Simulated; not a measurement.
1T (CdI2-type) TiS2: cohesive energy by level of theory

No measured value is used here.

```
level (code)     value (eV/atom)  cell (Å³/atom)
---------------  ---------------  --------------
LDA                6.13           17.27
PBE                5.10           22.15
PBEsol                ?           18.28
HSE06              4.77           21.88
PBE0               4.76           21.96
```

Q: Some entries are withheld; supply them.

A: 
- PBEsol, value (eV/atom): 5.55

LDA, PBE, PBEsol, HSE06, PBE0: the cell comes from a level without a dispersion term, which matters for the spacing of layers, chains or molecules. LDA, HSE06, PBE0: the free atom's electronic state is in doubt (under LDA the Ti atom ended with a fractional moment of about 3.3 μB, against 4 μB under PBE and PBEsol; the real atom's ground state is a 3d²4s² triplet, with 2 μB). Each level is taken at its own relaxed cell. Cutoffs and k meshes differ between the levels. The program's density-functional and Hartree–Fock values are scalar-relativistic unless marked +SOC, with PAW data made under PBE.
